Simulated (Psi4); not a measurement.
# CCSD/def2-TZVPPD run of [NO2]− (nitrite)

Aim: the vertical singlet–triplet gap of [NO2]− (nitrite) at CCSD/def2-TZVPPD, from 2 runs. 

The calculation is run with Psi4 1.11.

1 further run of the same task is left out (set aside as unsound or not needed).

## 1. The structure to begin with

The species is [NO2]− (3 atoms), meant as a singlet with charge -1. As SMILES, `O=N[O-]`. The shape is that of a PBE0-D4/def2-TZVPD optimisation.

Bond lengths: O1–N2 1.245 Å, N2–O3 1.245 Å. Angles: O1–N2–O3 116.8°.

## 2. A single-point energy at CCSD/def2-TZVPPD

Contents of job.json:

```json
{
 "schema_name": "qcschema_input",
 "schema_version": 1,
 "molecule": {
  "schema_name": "qcschema_molecule",
  "schema_version": 2,
  "symbols": ["O", "N", "O"],
  "geometry": [0.61007918, 1.87583664, 0.54352303, 0.61557829, -0.46373879, 0.28721947, -1.22565747, -1.41211674, -0.8307425],
  "molecular_charge": -1,
  "molecular_multiplicity": 1,
  "fix_symmetry": "c1"
 },
 "driver": "energy",
 "model": {
  "method": "ccsd",
  "basis": "def2-TZVPPD"
 },
 "keywords": {
  "puream": true,
  "e_convergence": 1e-09,
  "d_convergence": 1e-08,
  "scf_type": "pk",
  "num_frozen_docc": 3
 }
}
```

Started as:

```bash
psi4 --qcschema job.json -n 1 --memory 2200MB
```

stdout:

```text
[...]
  Running in c1 symmetry.
[...]
  Nuclear repulsion =   63.552463687513523
[...]
  Multiplicity = 1
[...]
  Nalpha       = 12
  Nbeta        = 12
[...]
    Number of basis functions: 117
[...]
   @RHF iter   1:  -204.06694645416877   -8.40653e-01   4.57185e-03 DIIS/ADIIS
[...]
   @RHF iter  12:  -204.17431270538603   -1.50635e-11   6.92851e-09 DIIS
[...]
    Orbital Energies [Eh]
    ---------------------
    Doubly Occupied:
       1A    -20.320309     2A    -20.320260     3A    -15.494522
       4A     -1.285010     5A     -1.082883     6A     -0.614203
       7A     -0.438631     8A     -0.430664     9A     -0.392608
      10A     -0.213731    11A     -0.189679    12A     -0.154604
[...]
  @RHF Final Energy:  -204.17431270538603
   => Energetics <=
    Nuclear Repulsion Energy =             63.5524636875135229
    One-Electron Energy =                -413.5793401835381928
    Two-Electron Energy =                 145.8525637906386407
    Total Energy =                       -204.1743127053860292
[...]
 Multipole Moments:
 ------------------------------------------------------------------------------------
     Multipole            Electronic (a.u.)      Nuclear  (a.u.)        Total (a.u.)
 ------------------------------------------------------------------------------------
 L = 1.  Multiply by 2.5417464519 to convert [e a0] to [Debye]
 Dipole X            :          0.2046767           -0.0026610            0.2020156
 Dipole Y            :         -0.1406626            0.0018292           -0.1388334
 Dipole Z            :          0.0000000           -0.0000000            0.0000000
 Magnitude           :                                                    0.2451225
[...]
      * MP2 total energy                      = -204.866184120766121
[...]
      * CCSD total energy                     = -204.855829021338195
[...]
```

The result, in JSON:

```text
{
 "driver": "energy",
 "model": {
  "method": "ccsd",
  "basis": "def2-TZVPPD"
 },
 "success": true,
 "return_result": -204.8558290213382,
 "properties": {
  "calcinfo_nbasis": 117,
  "calcinfo_nmo": 117,
  "calcinfo_nalpha": 12,
  "calcinfo_nbeta": 12,
  "calcinfo_natom": 3,
  "nuclear_repulsion_energy": 63.55246368751352,
  "return_energy": -204.8558290213382,
  "scf_one_electron_energy": -413.5793401835382,
  "scf_two_electron_energy": 145.85256379063864,
  "scf_dipole_moment": [0.2020156386601979, -0.13883339181529064, 2.8752010628960183e-10],
  "scf_total_energy": -204.17431270538603,
  "scf_iterations": 12,
  "mp2_same_spin_correlation_energy": -0.18626816840866744,
  "mp2_opposite_spin_correlation_energy": -0.5056032469699813,
  "mp2_singles_energy": -8.259134569819285e-26,
  "mp2_doubles_energy": -0.6918714153786487,
  "mp2_correlation_energy": -0.6918714153786487,
  "mp2_total_energy": -204.86618412076612,
  "ccsd_same_spin_correlation_energy": -0.15985779206561668,
  "ccsd_opposite_spin_correlation_energy": -0.5216585238851127,
  "ccsd_singles_energy": 0.0,
  "ccsd_doubles_energy": -0.6815163159507294,
  "ccsd_correlation_energy": -0.68151631595073,
  "ccsd_total_energy": -204.8558290213382,
  "ccsd_iterations": 19
 }
}
```

Wall time 39 s (1 thread of Intel Xeon 6975P-C (Granite Rapids), shared host); peak memory 2 GiB.

## 3. The triplet, same level

Contents of run.py:

```python
import numpy as np
from ase.calculators.psi4 import Psi4
from ase import Atoms

mol = Atoms(['O', 'N', 'O'], positions=[
    [0.322840, 0.992650, 0.287620],
    [0.325750, -0.245400, 0.151990],
    [-0.648590, -0.747260, -0.439610],
])
calc = Psi4(atoms=mol, method='ccsd', basis='def2-TZVPPD', memory='2200MB', num_threads=1, charge=-1, multiplicity=3, label='no2', reference='uhf')
calc.psi4.set_options({'puream': True, 'e_convergence': 1e-09, 'd_convergence': 1e-08, 'scf_type': 'pk', 'num_frozen_docc': 3, 'maxiter': 100})
mol.calc = calc

print(f'energy: {mol.get_potential_energy():.6f} eV')
```

Started as:

```bash
python run.py
```

no2.dat:

```text
[...]
  Running in c1 symmetry.
[...]
  Nuclear repulsion =   63.552463700874917
[...]
  Multiplicity = 3
[...]
  Nalpha       = 13
  Nbeta        = 11
[...]
    Number of basis functions: 117
[...]
   @UHF iter   1:  -203.99379214129070   -7.67497e-01   4.43662e-03 ADIIS/DIIS
[...]
   @UHF iter  17:  -204.10880943713897   -3.04112e-12   3.44930e-09 DIIS
[...]
   @S^2 Observed:                2.052178508E+00
[...]
    Orbital Energies [Eh]
    ---------------------
    Alpha Occupied:
       1A    -20.321702     2A    -20.321674     3A    -15.466636
       4A     -1.306833     5A     -1.104805     6A     -0.685778
       7A     -0.498739     8A     -0.468214     9A     -0.446231
      10A     -0.279787    11A     -0.231302    12A     -0.218081
      13A     -0.091873
    Alpha Virtual:
      14A      0.240466    15A      0.245090    16A      0.287145
      17A      0.293258    18A      0.311284    19A      0.314526
      20A      0.337239    21A      0.426889    22A      0.454759
      23A      0.597115    24A      0.599414    25A      0.658254
[...]
  @UHF Final Energy:  -204.10880943713897
   => Energetics <=
    Nuclear Repulsion Energy =             63.5524637008749167
    One-Electron Energy =                -413.7451828584706846
    Two-Electron Energy =                 146.0839097204568020
    Total Energy =                       -204.1088094371389730
  UHF NO Occupations:
  HONO-2 :   11  A 1.9890911
  HONO-1 :   12  A 1.0000000
  HONO-0 :   13  A 1.0000000
  LUNO+0 :   14  A 0.0109089
  LUNO+1 :   15  A 0.0055524
[...]
 Multipole Moments:
 ------------------------------------------------------------------------------------
     Multipole            Electronic (a.u.)      Nuclear  (a.u.)        Total (a.u.)
 ------------------------------------------------------------------------------------
 L = 1.  Multiply by 2.5417464519 to convert [e a0] to [Debye]
 Dipole X            :          0.2592993           -0.0024168            0.2568825
 Dipole Y            :         -0.1953082            0.0018206           -0.1934876
 Dipole Z            :          0.1209883           -0.0011276            0.1198607
 Magnitude           :                                                    0.3432093
[...]
      * MP2 total energy                      = -204.757670362466371
[...]
      * CCSD total energy                     = -204.760720524300154
```

The script printed:

```text
energy: -5571.823009 eV
```

It took 2.3 min on 1 thread of Intel Xeon 6975P-C (Granite Rapids), shared host; peak memory 2.1 GiB.

## 4. What came out

At CCSD/def2-TZVPPD, 3 core orbitals frozen:

```
                                                           quantity          value
                                              singlet: total energy  -204.85583 Eh
                       singlet: HOMO energy (Hartree–Fock orbitals)       -4.21 eV
                       singlet: LUMO energy (Hartree–Fock orbitals)        6.50 eV
     singlet: HOMO–LUMO gap (to an unbound level, set by the basis)       10.71 eV
               singlet: correlation energy (3 core orbitals frozen)     -681.5 mEh
                                             singlet: T1 diagnostic          0.025
                                              triplet: total energy  -204.76072 Eh
triplet: HOMO energy (Hartree–Fock orbitals) (highest over α and β)       -2.50 eV
 triplet: LUMO energy (Hartree–Fock orbitals) (lowest over α and β)        6.54 eV
               triplet: correlation energy (3 core orbitals frozen)     -651.9 mEh
                         triplet: ⟨S²⟩ of the reference determinant          2.052
                                             triplet: T1 diagnostic          0.039
                   vertical energy of the triplet above the singlet       2.588 eV
```

What this shows: At this shape the triplet lies 2.59 eV (250 kJ/mol) above the singlet. The T1 diagnostic (singlet) of 0.025 is above the customary mark for such species, so a single reference may not serve.
